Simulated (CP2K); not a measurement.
# C4H4N2 (pyrimidine): a chain of runs

Wanted: energy and forces (revPBE/DZVP-MOLOPT-SR-GTH), then energy and gradient (revPBE/DZVP-MOLOPT-SR-GTH), then energy and forces (revPBE/DZVP-MOLOPT-SR-GTH), then energy and forces (revPBE/DZVP-MOLOPT-SR-GTH) of C4H4N2 (pyrimidine). The setting varied is the cutoff. 

The results are computed with CP2K 2026.2.

4 further runs of the same task are left out: 4 set aside as unsound or not needed.

### Step 1. The structure to begin with

C4H4N2 has 10 atoms, charge 0, and is taken as a singlet. SMILES: `c1cncnc1`. The shape is that of a GFN2-xTB optimisation.

Bond lengths: C1–C2 1.387 Å, C2–N3 1.324 Å, N3–C4 1.320 Å, C4–N5 1.321 Å, C1–C6 1.388 Å, N5–C6 1.324 Å, C1–H7 1.078 Å, C2–H8 1.083 Å, C4–H9 1.083 Å, C6–H10 1.083 Å. Some angles: C1–C2–N3 122.0°, C2–C1–C6 116.1°, C2–N3–C4 116.6°, N3–C4–N5 126.6°, C4–N5–C6 116.6°, C1–C6–N5 122.0°, C1–C2–H8 122.0°, N3–C2–H8 116.0°, C2–C1–H7 122.0°, C6–C1–H7 121.9°. A long bond or contact: C1–C4 2.652 Å.

### Step 2. Energy and gradient at revPBE/DZVP-MOLOPT-SR-GTH (core potential) (run 5)

qs.inp reads:

```
&GLOBAL
  PROJECT_NAME qs
  RUN_TYPE ENERGY_FORCE
  PRINT_LEVEL MEDIUM
&END GLOBAL

&FORCE_EVAL
  METHOD QS
  &DFT
    BASIS_SET_FILE_NAME BASIS_MOLOPT
    POTENTIAL_FILE_NAME GTH_POTENTIALS
    CHARGE 0
    MULTIPLICITY 1
    ! Quickstep
    &QS
      METHOD GPW
      EPS_DEFAULT 1.0E-10
    &END QS
    ! plane-wave cutoff in Ry
    &MGRID
      CUTOFF 350
      REL_CUTOFF 50
      NGRIDS 4
    &END MGRID
    &POISSON
      PERIODIC NONE
      POISSON_SOLVER MULTIPOLE
    &END POISSON
    &SCF
      SCF_GUESS ATOMIC
      EPS_SCF 1.0E-06
      MAX_SCF 50
      &OT ON
        MINIMIZER DIIS
        PRECONDITIONER FULL_ALL
      &END OT
      &OUTER_SCF
        EPS_SCF 1.0E-06
        MAX_SCF 10
      &END OUTER_SCF
    &END SCF
    ! functional
    &XC
      &XC_FUNCTIONAL
        &GGA_X_PBE_R
        &END GGA_X_PBE_R
        &GGA_C_PBE
        &END GGA_C_PBE
      &END XC_FUNCTIONAL
    &END XC
    ! extra output
    &PRINT
      &MOMENTS
        PERIODIC F
        REFERENCE COM
        MAX_MOMENT 1
      &END MOMENTS
      &MO_CUBES
        NLUMO 1
        NHOMO -1
        WRITE_CUBE F
      &END MO_CUBES
      &HIRSHFELD OFF
      &END HIRSHFELD
    &END PRINT
  &END DFT
  &SUBSYS
    ! box in angstrom
    &CELL
      ABC [angstrom] 10 11 10.4
      PERIODIC NONE
    &END CELL
    &COORD
      C      0.717220    -0.363280    -0.809690
      C     -0.139470    -1.229320    -0.145630
      N     -0.972040    -0.809880     0.794420
      C     -0.948900     0.480550     1.072870
      N     -0.181080     1.393870     0.506860
      C      0.649690     0.970770    -0.432570
      H      1.395610    -0.705540    -1.573890
      H     -0.167170    -2.289360    -0.364820
      H     -1.629430     0.824850     1.841410
      H      1.275570     1.727350    -0.888970
    &END COORD
    &TOPOLOGY
      &CENTER_COORDINATES
      &END CENTER_COORDINATES
    &END TOPOLOGY
    &KIND C
      BASIS_SET DZVP-MOLOPT-SR-GTH-q4
      POTENTIAL GTH-PBE-q4
    &END KIND
    &KIND N
      BASIS_SET DZVP-MOLOPT-SR-GTH-q5
      POTENTIAL GTH-PBE-q5
    &END KIND
    &KIND H
      BASIS_SET DZVP-MOLOPT-SR-GTH-q1
      POTENTIAL GTH-PBE-q1
    &END KIND
  &END SUBSYS
  &PRINT
    &FORCES ON
    &END FORCES
  &END PRINT
&END FORCE_EVAL
```

Launch:

```sh
$ OMP_NUM_THREADS=2 cp2k.psmp qs.inp > qs.out
```

Log:

```text
CP2K| version string:                                       CP2K version 2026.2
[...]
 GLOBAL| Method name                                                        CP2K
[...]
 GLOBAL| Run type                                                   ENERGY_FORCE
[...]
 DFT| Spin restricted Kohn-Sham (RKS) calculation                            RKS
 DFT| Multiplicity                                                             1
[...]
 DFT| Charge                                                                   0
[...]
 FUNCTIONAL| GGA_X_PBE_R:
[...]
 FUNCTIONAL| GGA_C_PBE:
[...]
 QS| Method:                                                                 GPW
[...]
 QS| Density cutoff [a.u.]:                                                175.0
[...]
 QS| Relative density cutoff [a.u.]:                                        25.0
[...]
                             - Atoms:                                         10
[...]
                             - Spherical basis functions:                     98
[...]
 Number of electrons:                                                         30
[...]
     1 OT DIIS     0.15E+00    0.9     0.14851701       -41.9886860002 -4.20E+01
[...]
    40 OT DIIS     0.15E+00    1.0     0.00000099       -45.0503042064 -1.22E-10
  *** SCF run converged in    40 steps ***
[...]
  Overlap energy of the core charge distribution:               0.00000259518201
  Self energy of the core charge distribution:               -108.68316522202922
  Core Hamiltonian energy:                                     33.51116045367066
  Hartree energy:                                              43.66475003791904
  Exchange-correlation energy:                                -13.54305207116913
  Total energy:                                               -45.05030420642662
[...]
  Dipole moment [Debye]
    X=  0.1451322E+01 Y= -0.7406467E+00 Z= -0.1629058E+01  Total=      2.3040665
[...]
 HOMO - LUMO gap [eV] :    3.644640
[...]
 ENERGY| Total FORCE_EVAL ( QS ) energy [hartree]            -45.050304206470109
[...]
```

It took 42 s on 2 threads of Arm Neoverse V1, shared host; peak memory 0.79 GiB.

### Step 3. Energy and forces at revPBE/DZVP-MOLOPT-SR-GTH (core potential) (run 6)

gas.inp reads:

```
&GLOBAL
 PROJECT_NAME gas
 RUN_TYPE ENERGY_FORCE
 PRINT_LEVEL MEDIUM
&END

&FORCE_EVAL
 METHOD QS
 &DFT
  BASIS_SET_FILE_NAME BASIS_MOLOPT
  POTENTIAL_FILE_NAME GTH_POTENTIALS
  &QS
   METHOD GPW
   EPS_DEFAULT 1.0E-10
  &END
  &MGRID
   CUTOFF 450
   REL_CUTOFF 50
   NGRIDS 4
  &END
  ! cluster boundary conditions
  &POISSON
   PERIODIC NONE
   POISSON_SOLVER MULTIPOLE
  &END
  ! self-consistent field
  &SCF
   SCF_GUESS ATOMIC
   EPS_SCF 1.0E-06
   MAX_SCF 50
   &OT
    MINIMIZER DIIS
    PRECONDITIONER FULL_ALL
   &END
   &OUTER_SCF
    EPS_SCF 1.0E-06
    MAX_SCF 10
   &END
  &END
  ! exchange and correlation
  &XC
   &XC_FUNCTIONAL
    &GGA_X_PBE_R
    &END
    &GGA_C_PBE
    &END
   &END
  &END
  ! extra output
  &PRINT
   &MOMENTS
    PERIODIC F
    REFERENCE COM
    MAX_MOMENT 1
   &END
   &MO_CUBES
    NLUMO 1
    NHOMO -1
    WRITE_CUBE F
   &END
   &HIRSHFELD OFF
   &END
  &END
 &END
 &SUBSYS
  &CELL
   ABC 10 11 10.4
   PERIODIC NONE
  &END
  &COORD
   C      0.717220    -0.363280    -0.809690
   C     -0.139470    -1.229320    -0.145630
   N     -0.972040    -0.809880     0.794420
   C     -0.948900     0.480550     1.072870
   N     -0.181080     1.393870     0.506860
   C      0.649690     0.970770    -0.432570
   H      1.395610    -0.705540    -1.573890
   H     -0.167170    -2.289360    -0.364820
   H     -1.629430     0.824850     1.841410
   H      1.275570     1.727350    -0.888970
  &END
  &TOPOLOGY
   &CENTER_COORDINATES
   &END
  &END
  &KIND C
   BASIS_SET DZVP-MOLOPT-SR-GTH-q4
   POTENTIAL GTH-PBE-q4
  &END
  &KIND N
   BASIS_SET DZVP-MOLOPT-SR-GTH-q5
   POTENTIAL GTH-PBE-q5
  &END
  &KIND H
   BASIS_SET DZVP-MOLOPT-SR-GTH-q1
   POTENTIAL GTH-PBE-q1
  &END
 &END
 ! extra output
 &PRINT
  &FORCES ON
  &END
 &END
&END
```

Launch:

```sh
$ OMP_NUM_THREADS=2 cp2k.psmp -i gas.inp > gas.out 2>&1
```

Log:

```text
CP2K| version string:                                       CP2K version 2026.2
[...]
 GLOBAL| Method name                                                        CP2K
[...]
 GLOBAL| Run type                                                   ENERGY_FORCE
[...]
 DFT| Spin restricted Kohn-Sham (RKS) calculation                            RKS
 DFT| Multiplicity                                                             1
[...]
 DFT| Charge                                                                   0
[...]
 FUNCTIONAL| GGA_X_PBE_R:
[...]
 FUNCTIONAL| GGA_C_PBE:
[...]
 QS| Method:                                                                 GPW
[...]
 QS| Density cutoff [a.u.]:                                                225.0
[...]
 QS| Relative density cutoff [a.u.]:                                        25.0
[...]
                             - Atoms:                                         10
[...]
                             - Spherical basis functions:                     98
[...]
 Number of electrons:                                                         30
[...]
     1 OT DIIS     0.15E+00    1.3     0.14851817       -41.9887809972 -4.20E+01
[...]
    40 OT DIIS     0.15E+00    1.4     0.00000099       -45.0504954658 -1.22E-10
  *** SCF run converged in    40 steps ***
[...]
  Overlap energy of the core charge distribution:               0.00000259518201
  Self energy of the core charge distribution:               -108.68316522202922
  Core Hamiltonian energy:                                     33.51137386445860
  Hartree energy:                                              43.66457573727479
  Exchange-correlation energy:                                -13.54328244073125
  Total energy:                                               -45.05049546584508
[...]
  Dipole moment [Debye]
    X=  0.1450918E+01 Y= -0.7399937E+00 Z= -0.1629077E+01  Total=      2.3036162
[...]
 HOMO - LUMO gap [eV] :    3.645445
[...]
 ENERGY| Total FORCE_EVAL ( QS ) energy [hartree]            -45.050495465888147
[...]
```

Wall time 60 s (2 threads of Arm Neoverse V1, shared host); peak memory 1 GiB.

Run 7 isn't shown in full; the table further down has it.

### Step 4. Energy and forces at revPBE/DZVP-MOLOPT-SR-GTH (core potential) (run 8)

run.inp reads:

```
&FORCE_EVAL
    METHOD Quickstep
    &DFT
        BASIS_SET_FILE_NAME BASIS_MOLOPT
        POTENTIAL_FILE_NAME GTH_POTENTIALS
        # Quickstep
        &QS
            METHOD GPW
            EPS_DEFAULT 1.0E-10
        &END QS
        # real-space grids
        &MGRID
            CUTOFF 800
            REL_CUTOFF 50
            NGRIDS 4
        &END MGRID
        &POISSON
            PERIODIC NONE
            POISSON_SOLVER MULTIPOLE
        &END POISSON
        &SCF
            SCF_GUESS ATOMIC
            EPS_SCF 1.0E-06
            MAX_SCF 50
            &OT
                MINIMIZER DIIS
                PRECONDITIONER FULL_ALL
            &END OT
            &OUTER_SCF
                EPS_SCF 1.0E-06
                MAX_SCF 10
            &END OUTER_SCF
        &END SCF
        # exchange and correlation
        &XC
            &XC_FUNCTIONAL
                &GGA_X_PBE_R
                &END GGA_X_PBE_R
                &GGA_C_PBE
                &END GGA_C_PBE
            &END XC_FUNCTIONAL
        &END XC
        # extra output
        &PRINT
            &MOMENTS
                PERIODIC F
                REFERENCE COM
                MAX_MOMENT 1
            &END MOMENTS
            &MO_CUBES
                NLUMO 1
                NHOMO -1
                WRITE_CUBE F
            &END MO_CUBES
            &HIRSHFELD OFF
            &END HIRSHFELD
        &END PRINT
    &END DFT
    &SUBSYS
        &CELL
            ABC 10 11 10.4
            PERIODIC NONE
        &END CELL
        &COORD
            C      0.717220    -0.363280    -0.809690
            C     -0.139470    -1.229320    -0.145630
            N     -0.972040    -0.809880     0.794420
            C     -0.948900     0.480550     1.072870
            N     -0.181080     1.393870     0.506860
            C      0.649690     0.970770    -0.432570
            H      1.395610    -0.705540    -1.573890
            H     -0.167170    -2.289360    -0.364820
            H     -1.629430     0.824850     1.841410
            H      1.275570     1.727350    -0.888970
        &END COORD
        &TOPOLOGY
            &CENTER_COORDINATES
            &END CENTER_COORDINATES
        &END TOPOLOGY
        &KIND C
            BASIS_SET DZVP-MOLOPT-SR-GTH-q4
            POTENTIAL GTH-PBE-q4
        &END KIND
        &KIND N
            BASIS_SET DZVP-MOLOPT-SR-GTH-q5
            POTENTIAL GTH-PBE-q5
        &END KIND
        &KIND H
            BASIS_SET DZVP-MOLOPT-SR-GTH-q1
            POTENTIAL GTH-PBE-q1
        &END KIND
    &END SUBSYS
    # extra output
    &PRINT
        &FORCES ON
        &END FORCES
    &END PRINT
&END FORCE_EVAL
&GLOBAL
    PROJECT_NAME run
    RUN_TYPE ENERGY_FORCE
    PRINT_LEVEL MEDIUM
&END GLOBAL
```

Launch:

```sh
$ OMP_NUM_THREADS=2 cp2k.psmp -i run.inp -o run.out
```

Log:

```text
CP2K| version string:                                       CP2K version 2026.2
[...]
 GLOBAL| Method name                                                        CP2K
[...]
 GLOBAL| Run type                                                   ENERGY_FORCE
[...]
 DFT| Spin restricted Kohn-Sham (RKS) calculation                            RKS
 DFT| Multiplicity                                                             1
[...]
 DFT| Charge                                                                   0
[...]
 FUNCTIONAL| GGA_X_PBE_R:
[...]
 FUNCTIONAL| GGA_C_PBE:
[...]
 QS| Method:                                                                 GPW
[...]
 QS| Density cutoff [a.u.]:                                                400.0
[...]
 QS| Relative density cutoff [a.u.]:                                        25.0
[...]
                             - Atoms:                                         10
[...]
                             - Spherical basis functions:                     98
[...]
 Number of electrons:                                                         30
[...]
     1 OT DIIS     0.15E+00    3.0     0.14851672       -41.9887329944 -4.20E+01
[...]
    40 OT DIIS     0.15E+00    3.4     0.00000099       -45.0504079566 -1.22E-10
  *** SCF run converged in    40 steps ***
[...]
  Overlap energy of the core charge distribution:               0.00000259518201
  Self energy of the core charge distribution:               -108.68316522202922
  Core Hamiltonian energy:                                     33.51117637408430
  Hartree energy:                                              43.66473738117740
  Exchange-correlation energy:                                -13.54315908504842
  Total energy:                                               -45.05040795663393
[...]
  Dipole moment [Debye]
    X=  0.1451244E+01 Y= -0.7404518E+00 Z= -0.1628900E+01  Total=      2.3038436
[...]
 HOMO - LUMO gap [eV] :    3.645319
[...]
 ENERGY| Total FORCE_EVAL ( QS ) energy [hartree]            -45.050407956677432
[...]
```

It took 2.4 min on 2 threads of Arm Neoverse V1, shared host; peak memory 2.4 GiB.

### Step 5. Overview of the runs

```
run  cutoff  energy (Eh)  dipole moment (D)  HOMO energy (eV)  LUMO energy (eV)  wall time
  5     350   -45.050304               2.30             -5.77             -2.12       42 s
  6     450   -45.050495               2.30             -5.77             -2.12       60 s
  7     600   -45.050412               2.30             -5.77             -2.12      100 s
  8     800   -45.050408               2.30             -5.77             -2.12    2.4 min
```

Convergence of the total energy of singlet C4H4N2 with the cutoff, against the last point:

```
cutoff  from the last (mEh)  wall time
350 Ry               +0.104       42 s
450 Ry               -0.088       60 s
600 Ry               -0.004      100 s
800 Ry               +0.000    2.4 min
```

Convergence of the largest force on an atom of singlet C4H4N2 with the cutoff, against the last point:

```
cutoff  from the last (eV/Å)  wall time
350 Ry              +0.01548       42 s
450 Ry              +0.02933       60 s
600 Ry              +0.00719      100 s
800 Ry              +0.00000    2.4 min
```

### Step 6. Results

```
                                                  quantity         value
            run 8, revPBE/DZVP-MOLOPT-SR-GTH: total energy  -45.05041 Eh
           run 8, revPBE/DZVP-MOLOPT-SR-GTH: dipole moment        2.30 D
             run 8, revPBE/DZVP-MOLOPT-SR-GTH: HOMO energy      -5.77 eV
             run 8, revPBE/DZVP-MOLOPT-SR-GTH: LUMO energy      -2.12 eV
           run 8, revPBE/DZVP-MOLOPT-SR-GTH: HOMO–LUMO gap       3.65 eV
run 8, revPBE/DZVP-MOLOPT-SR-GTH: largest force on an atom    1.404 eV/Å
```

**Reading.** For the total energy of singlet C4H4N2 to stay within 0.1 mEh of the last point, 450 Ry is the first point of the series from which all later ones do (60 s against 2.4 min). For the largest force on an atom of singlet C4H4N2 to stay within 0.02 eV/Å of the last point, 600 Ry is the first point of the series from which all later ones do (100 s against 2.4 min). Over the runs the total energy spans 0.005 eV. All runs together took 5.8 min, the longest 2.4 min.
